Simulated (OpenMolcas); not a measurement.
**[BF2]+ (SMILES F[B+]F), step by step**

Aim: a single-point energy (HF/ANO-RCC-MB), then a single-point energy (CASSCF(2,2)/ANO-RCC-VDZP), then an energy scan (CASPT2(2,2)/ANO-RCC-VDZP), then the energy along one coordinate (SC-NEVPT2(2,2)/ANO-RCC-VDZP), then an energy scan (MC-PDFT[tPBE](2,2)/ANO-RCC-VDZP) of [BF2]+. 

The results are computed with OpenMolcas 26.06.

## Step 1: The molecule

[BF2]+ has 3 atoms, charge +1, and is taken as a singlet. As SMILES, `F[B+]F`. The shape is that of a PBE0-D4/def2-TZVP optimisation.

Bond lengths: F1–B2 1.226 Å, B2–F3 1.226 Å. Angles: F1–B2–F3 180.0°.

## Step 2: The energy at HF/ANO-RCC-MB (DKH2) (run 1)

The input, coord.xyz:

```xyz
3

F      0.329710     1.140520     0.307700
B      0.000000     0.000000     0.000000
F     -0.329720    -1.140520    -0.307700
```

The input, step1.input:

```
* BF2 Hartree-Fock
&GATEWAY
Coord=coord.xyz
Basis=ANO-RCC-MB
Group=NoSym
&SEWARD
&SCF
Charge=1
PrOrbitals=0
&LOCALISATION
Occupied
Freeze
Pipek-Mezey
&LOCALISATION
FileOrb=$Project.LocOrb
Virtual
Pipek-Mezey
```

The run is started by

```
$ export MOLCAS_MEM=1860
$ pymolcas step1.input > step1.log
```

The program printed, cut to the lines that bear on the results:

```text
--- Start Module: gateway ---
[...]
--- Stop Module: gateway /rc=_RC_ALL_IS_WELL_ ---
[...]
      Basis functions           15
[...]
       Convergence after  11 Iterations
[...]
::    Total SCF energy                               -223.2486830624
[...]
      Total spin, S                                     0.0000000000
[...]
      Total electronic charge=   22.000000
      Total            charge=    1.000000
[...]
      Dipole Moment (debye):
      Origin of the operator (angstrom)=   -0.0000    0.0000    0.0000
                   X=  3.5886E-05               Y= -1.8953E-06               Z= -5.1134E-07           Total=  3.5940E-05
      Center of Charge (angstrom)
[...]
--- Start Module: localisation ---
[...]
--- Stop Module: localisation /rc=_RC_ALL_IS_WELL_ ---
--- Start Module: localisation ---
[...]
--- Stop Module: localisation /rc=_RC_ALL_IS_WELL_ ---
[...]
```

Wall time 1.6 s (1 thread of Intel Xeon 6975P-C (Granite Rapids), shared host); peak memory 0.37 GiB.

## Step 3: The energy at CASSCF(2,2)/ANO-RCC-VDZP (DKH2) (run 2)

coord.xyz is that of step 2.

The input, step2.inp:

```
&gateway
 coord=coord.xyz
 basis=ANO-RCC-MB
 group=NoSym

&seward

&rasscf
 fileorb=$CurrDir/step1.LocOrb
 alter=2
 1 6 11
 1 12 15
 spin=1
 nactel=2 0 0
 inactive=10
 ras2=2
 orblisting=Nothing
>>> COPY $Project.RunFile RUNFIL1
>>> COPY $Project.RasOrb INPORB

&gateway
 coord=coord.xyz
 basis=ANO-RCC-VDZP
 group=NoSym

&seward
>>> COPY $Project.RunFile RUNFIL2

&expbas

&rasscf
 fileorb=$Project.ExpOrb
 spin=1
 nactel=2 0 0
 inactive=10
 ras2=2
 orblisting=Nothing
 orbappear=Compact
```

The run is started by

```
$ export MOLCAS_MEM=1860
$ pymolcas step2.inp > step2.log
```

The program printed, cut to the lines that bear on the results:

```text
--- Start Module: gateway ---
[...]
      Basis functions           15
[...]
      Number of active orbitals                  2
[...]
      Spin quantum number                      0.0
[...]
      Active orbitals                            2
[...]
      Number of CSFs                             3
[...]
      Number of root(s) required                 1
[...]
      Convergence after 10 iterations
[...]
      printout of CI-coefficients larger than  0.05 for root  1
      energy=    -223.257757
      conf/sym  11     Coeff  Weight
             1  20   0.99798 0.99597
             3  02  -0.06351 0.00403
      Natural orbitals and occupation numbers for root  1
      sym 1:   1.991933   0.008067
      ************************************************************************************************************************
      *                                                    Final results                                                     *
[...]
::    RASSCF root number  1 Total energy:   -223.25775665
[...]
      Basis functions           42
[...]
      Convergence after 15 iterations
[...]
::    RASSCF root number  1 Total energy:   -223.58473766
[...]
      Total electronic charge=   22.000000
      Total            charge=    1.000000
[...]
```

It took 3.9 s on 1 thread of Intel Xeon 6975P-C (Granite Rapids), shared host; peak memory 0.38 GiB.

## Step 4: An energy scan at CASPT2(2,2)/ANO-RCC-VDZP (DKH2, ipea shift 0.25 Eh, pt2 variant SS) (run 3)

The input, step3.inp:

```
>>> EXPORT MOLCAS_PRINT=2
>>> COPY $CurrDir/step2.RasOrb $Project.RasOrb
>>> ForEach K in (1, 2, 3, 4, 5, 6, 7, 8, 9)

&GATEWAY
  Coord = $CurrDir/point$K.xyz
  Basis = ANO-RCC-VDZP
  Group = NoSym

&SEWARD

&RASSCF
  FileOrb = $Project.RasOrb
  Spin = 1
  Nactel = 2 0 0
  Inactive = 10
  Ras2 = 2
  OrbListing = Nothing
  OrbAppear = Compact

&CASPT2
  Imaginary = 0.2
  Frozen = 3
>>> EndDo
```

The run is started by

```
$ export MOLCAS_MEM=1860
$ pymolcas step3.inp > step3.log
```

The program printed:

```text
--- Start Module: gateway ---

                                              &GATEWAY

                       available to each process: 1.9 GB of memory, 1 thread

++    Symmetry information:
      ---------------------

                    Character Table for C1

                             E
                    a        1  x, y, xy, Rz, z, xz, Ry, yz, Rx, I
--

++    Basis set information:
      ----------------------

      Basis set label: F.ANO-RCC...3S2P1D.

      Electronic valence basis set:
      ------------------
      Associated Effective Charge   9.000000 au
      Associated Actual Charge      9.000000 au
      Nuclear Model: Point charge

      Shell  nPrim  nBasis  Cartesian Spherical Contaminant
         s      14       3        X
         p       9       2        X
         d       4       1                 X

      Basis set label: B.ANO-RCC...3S2P1D.

      Electronic valence basis set:
      ------------------
      Associated Effective Charge   5.000000 au
      Associated Actual Charge      5.000000 au
      Nuclear Model: Point charge

      Shell  nPrim  nBasis  Cartesian Spherical Contaminant
         s      14       3        X
         p       9       2        X
         d       5       1                 X

      Basis set label: F.ANO-RCC...3S2P1D.

      Electronic valence basis set:
      ------------------
      Associated Effective Charge   9.000000 au
      Associated Actual Charge      9.000000 au
      Nuclear Model: Point charge

      Shell  nPrim  nBasis  Cartesian Spherical Contaminant
         s      14       3        X
         p       9       2        X
         d       4       1                 X
--

++    Molecular structure info:
      -------------------------

                    ************************************************
                    **** Cartesian Coordinates / bohr, angstrom ****
                    ************************************************

     Center  Label                x              y              z                     x              y              z
        1      F1               0.560856       1.940089       0.523414              0.296792       1.026651       0.276979
        2      B2               0.000000       0.000000       0.000000              0.000000       0.000000       0.000000
        3      F3              -0.623080      -2.155270      -0.581469             -0.329720      -1.140520      -0.307700

                    ***************************************
                    *    InterNuclear Distances / bohr    *
                    ***************************************

               1 F1            2 B2            3 F3
    1 F1       0.000000
    2 B2       2.086257        0.000000
    3 F3       4.403912        2.317655        0.000000

                    *******************************************
                    *    InterNuclear Distances / angstrom    *
                    *******************************************

               1 F1            2 B2            3 F3
    1 F1       0.000000
    2 B2       1.104000        0.000000
    3 F3       2.330450        1.226450        0.000000

                    **************************************
                    *    Valence Bond Angles / degree    *
                    **************************************
                          Atom centers                 Phi
                      1 F1       2 B2       3 F3       180.00
--

            Nuclear Potential Energy             59.37864340 au

--- Stop Module: gateway /rc=_RC_ALL_IS_WELL_ ---

--- Start Module: seward ---

                                              &SEWARD

                       available to each process: 1.9 GB of memory, 1 thread

               SEWARD will generate:
                  Multipole Moment integrals up to order  2
                  Kinetic Energy integrals
                  Nuclear Attraction integrals (point charge)
                  One-Electron Hamiltonian integrals
                  Velocity integrals
                  Relativistic Douglas-Kroll-Hess integrals:
                    - Parametrization         : EXP
                    - DKH order of Hamiltonian: 2
                    - DKH order of Properties : 0
                         - multipole moment operators
                         - electric potential operators
                         - contact operators
                  Orbital angular momentum around ( -0.0241  -0.0834  -0.0225 )
                  Velocity quadrupole around ( -0.0241  -0.0834  -0.0225 )
                  Atomic mean-field integrals
                  Two-Electron Repulsion integrals

                   Integrals are discarded if absolute value <: 1.00E-14
                   Integral cutoff threshold is set to       <: 1.00E-16

            Nuclear Potential Energy             59.37864340 au

      Basis set specifications :
      Symmetry species         a
      Basis functions           42

--- Stop Module: seward /rc=_RC_ALL_IS_WELL_ ---
--- Module seward spent 1 second ---

--- Start Module: rasscf ---

                                              &RASSCF

                       available to each process: 1.9 GB of memory, 1 thread

      Header of the ONEINT file:
      --------------------------

      OrdInt status: non-squared

[... 87 lines left out ...]
      Convergence after 12 iterations
[... 12 lines left out ...]
      conf/sym  11     Coeff  Weight
[... 14 lines left out ...]
      RASSCF energy for state  1                   -223.55741120
[... 42 lines left out ...]
      Dipole Moment (debye):
[... 106 lines left out ...]
      Imaginary shift                            0.20
[... 49 lines left out ...]
      Total energy:            -223.9735178952
[... 257 lines left out ...]
                                         RASSCF iterations: Energy and convergence statistics
[... 21 lines left out ...]
      energy=    -223.584735
[... 11 lines left out ...]
++    Final optimization conditions:
[... 17 lines left out ...]
      Von Neumann Entropy (Root   1) =  0.04999
[... 93 lines left out ...]
 ###    WARNING: User changed nr of frozen orbitals.                         ###
[... 89 lines left out ...]
      Reference energy:        -223.5847350740
[... 192 lines left out ...]
      Nuclear repulsion energy =   53.71154414
[... 89 lines left out ...]
      printout of CI-coefficients larger than  0.05 for root  1
[... 9 lines left out ...]
      *                                                    Final results                                                     *
[... 19 lines left out ...]
::    RASSCF root number  1 Total energy:   -223.57016121
[... 83 lines left out ...]
      Spin density orbitals for root   1 are written to the SPDORB.1 file
[... 98 lines left out ...]
  FINAL CASPT2 RESULT:
[... 30 lines left out ...]
::    CASPT2 Root  1     Total energy:   -223.99033157
[... 250 lines left out ...]
      Note: transformation to natural orbitals
[... 8 lines left out ...]
      Natural orbitals and occupation numbers for root  1
[... 20 lines left out ...]
      Final state energy(ies):
[... 85 lines left out ...]
      Natural orbitals for root   1 are written to the RASORB.1 file
[... 71 lines left out ...]
 Compute H0 matrices for state    1
[... 34 lines left out ...]
      Reference weight:           0.90539
[... 259 lines left out ...]
      Convergence after 15 iterations
[... 12 lines left out ...]
      conf/sym  11     Coeff  Weight
[... 14 lines left out ...]
      RASSCF energy for state  1                   -223.45979399
[... 42 lines left out ...]
      Dipole Moment (debye):
[... 105 lines left out ...]
      Imaginary shift                            0.20
[... 49 lines left out ...]
      Total energy:            -223.8613285266
[... 251 lines left out ...]
                                         RASSCF iterations: Energy and convergence statistics
[... 21 lines left out ...]
      energy=    -223.409084
[... 11 lines left out ...]
++    Final optimization conditions:
[... 17 lines left out ...]
      Von Neumann Entropy (Root   1) =  0.61584
[... 92 lines left out ...]
 ###    WARNING: User changed nr of frozen orbitals.                         ###
[... 86 lines left out ...]
      Reference energy:        -223.4090837751
[... 186 lines left out ...]
      Nuclear repulsion energy =   40.77326316
[... 89 lines left out ...]
      printout of CI-coefficients larger than  0.05 for root  1
[... 9 lines left out ...]
      *                                                    Final results                                                     *
[... 19 lines left out ...]
::    RASSCF root number  1 Total energy:   -223.38110386
[... 82 lines left out ...]
      Spin density orbitals for root   1 are written to the SPDORB.1 file
[... 94 lines left out ...]
  FINAL CASPT2 RESULT:
[... 30 lines left out ...]
::    CASPT2 Root  1     Total energy:   -223.75867162
[... 244 lines left out ...]
      Note: transformation to natural orbitals
[... 8 lines left out ...]
      Natural orbitals and occupation numbers for root  1
[... 20 lines left out ...]
      Final state energy(ies):
[... 84 lines left out ...]
      Natural orbitals for root   1 are written to the RASORB.1 file
[... 71 lines left out ...]
 Compute H0 matrices for state    1
[... 31 lines left out ...]
      Reference weight:           0.91533
[... 259 lines left out ...]
      Convergence after  8 iterations
[... 12 lines left out ...]
      conf/sym  11     Coeff  Weight
[... 14 lines left out ...]
      RASSCF energy for state  1                   -223.36984183
[... 42 lines left out ...]
      Dipole Moment (debye):
[... 13 lines left out ...]
      LoProp population analysis for root number:  1
      -----------------------------------------------

++    LoProp analysis:
      ----------------

++    Static properties:
      ------------------

      LoProp Charges per center

                   F1       B2       F3
      Nuclear      9.0000   5.0000   9.0000
      Electronic  -9.0001  -3.8980  -9.1019

      Total       -0.0001   1.1020  -0.1019
--

      Natural Bond Order analysis for root number:  1

++    Natural Bond Order analysis
      ---------------------------
      Based on LoProp computed density
      -------------------------------------------------------------------------------------
      Atom A       Atom B       Bond Order
      -------------------------------------------------------------------------------------
      NBO located      1.000 non-bonded electrons on atom F1
      NBO located      1.000 non-bonded electrons on atom F1
      NBO located      0.995 non-bonded electrons on atom B2
      NBO located      0.999 non-bonded electrons on atom F3
      NBO located      0.996 non-bonded electrons on atom F3
      NBO located      0.979 non-bonded electrons on atom F3
      The remaining    5.490 electrons are to be considered as diffuse
--

--

      Average orbitals are written to the RASORB file
      Natural orbitals for root   1 are written to the RASORB.1 file
      Spin density orbitals for root   1 are written to the SPDORB.1 file

--- Stop Module: rasscf /rc=_RC_ALL_IS_WELL_ ---

--- Start Module: caspt2 ---

                                              &CASPT2

                       available to each process: 1.9 GB of memory, 1 thread

 ###############################################################################
 ###    WARNING: User changed nr of frozen orbitals.                         ###
 ###############################################################################

++    Wave function specifications:
      -----------------------------

      Number of closed shell electrons          14
      Number of electrons in active shells       2
      Max number of holes in RAS1 space          0
      Max number of electrons in RAS3 space      0
      Number of inactive orbitals                7
      Number of active orbitals                  2
      Number of secondary orbitals              30
      Spin quantum number                      0.0
      State symmetry                             1
      Number of CSFs                             3
      Number of CASSCF root(s) available         1
      CASPT2 state passed to geometry opt.       1
      A file JOBMIX will be created
      This is a CASSCF or RASSCF reference function
--

++    Orbital specifications:
      -----------------------

      Symmetry species                           1
                                                 a
      Frozen orbitals                            3
      Inactive orbitals                          7
      Active orbitals                            2
      Secondary orbitals                        30
      Deleted orbitals                           0
      Number of basis functions                 42
--

++    CASPT2 specifications:
      ----------------------

      Type of calculation                        SS-CASPT2
      Fock operator                              state-specific
      IPEA shift                                 0.25
      Real shift                                 0.00
      Imaginary shift                            0.20
      The input orbitals will be transformed to quasi-canonical
--

--------------------------------------------------------------------------------
 Estimated memory requirements:
  POLY3 :                   250070
  RHS:                      266065
  SIGMA :                   276040
  PRPCTL:                        0
 Available workspace:    232490058

++ CASPT2 computation for group   1

********************************************************************************
 Multi-State initialization phase begins for group   1
--------------------------------------------------------------------------------
********************************************************************************
 Compute H0 matrices for state    1
--------------------------------------------------------------------------------
--------------------------------------------------------------------------------
 H0 matrices have been computed.

********************************************************************************
  CASPT2 EQUATION SOLUTION
--------------------------------------------------------------------------------

  Total nr of CASPT2 parameters:
   Before reduction:       41606
   After  reduction:       39102

 Variance of |WF0>:       1.8066916295

 The contributions to the second order correlation energy in atomic units.
-----------------------------------------------------------------------------------------------------------------------------
  IT.      VJTU        VJTI        ATVX        AIVX        VJAI        BVAT        BJAT        BJAI        TOTAL       RNORM
-----------------------------------------------------------------------------------------------------------------------------
   1     0.000000   -0.000011   -0.000000   -0.009881   -0.014953   -0.000022   -0.043975   -0.300621   -0.369463    0.000918
   2     0.000000   -0.000011   -0.000000   -0.009897   -0.014958   -0.000022   -0.044032   -0.300624   -0.369545    0.000045
   3     0.000000   -0.000011   -0.000000   -0.009898   -0.014957   -0.000022   -0.044032   -0.300624   -0.369545    0.000004
-----------------------------------------------------------------------------------------------------------------------------

  FINAL CASPT2 RESULT:

      Reference energy:        -223.3698418346
      E2 (Non-variational):      -0.3695447477
      Shift correction:          -0.0011226470
      E2 (Variational):          -0.3706673948
      Total energy:            -223.7405092293
      Residual norm:              0.0000005184
      Reference weight:           0.91583

      Contributions to the CASPT2 correlation energy
      Active & Virtual Only:         -0.0000223690
      One Inactive Excited:          -0.0539297787
      Two Inactive Excited:          -0.3155926000

++ Denominators, etc.
--------------------------------------------------------------------------------------------------------------
 Report on small energy denominators, large coefficients, and large energy contributions.
CASE  SYMM ACTIVE-MIX  NON-ACTIVE INDICES          DENOMINATOR     RHS VALUE       COEFFICIENT     CONTRIBUTION
AIVX     1  Mu1.0003  In1.005 Se1.037               4.50396364     -0.18258761      0.04029577     -0.00735751
VJAIP    1  Mu1.0002  Se1.036 In1.009 In1.005       4.81852022     -0.13069872      0.02695900     -0.00352351
VJAIP    1  Mu1.0002  Se1.035 In1.010 In1.005       4.81852022      0.13069872     -0.02695900     -0.00352351
[... 17 lines of this table left out ...]
BJAIM    1  Se1.038 In1.009 Se1.038 In1.010         6.96706904     -0.25461745      0.03651576     -0.00929755
--

   (Skipping property calculation,
    use PROP keyword to activate)
--

  Total CASPT2 energies:
::    CASPT2 Root  1     Total energy:   -223.74050923

  A NEW JOBIPH FILE NAMED 'JOBMIX' IS PREPARED.
********************************************************************************
--- Stop Module: caspt2 /rc=_RC_ALL_IS_WELL_ ---

>>> END FOREACH

.##################.
.# Happy landing! #.
.##################.

    Timing: Wall=19.13 User=14.88 System=3.79
```

Run time: 20 s. Hardware: 1 thread of Intel Xeon 6975P-C (Granite Rapids), shared host; peak memory 0.38 GiB.

The scan, from its lowest point:

| B2–F1 (Å) | energy (kJ/mol) |
| --- | --- |
| 1.104 | 80.7 |
| 1.226 | 0.0 |
| 1.349 | 36.5 |
| 1.533 | 175.9 |
| 1.778 | 375.2 |
| 2.085 | 546.2 |
| 2.453 | 644.7 |
| 2.943 | 684.1 |
| 3.679 | 692.4 |

(Part 1 of 3 ends here.)
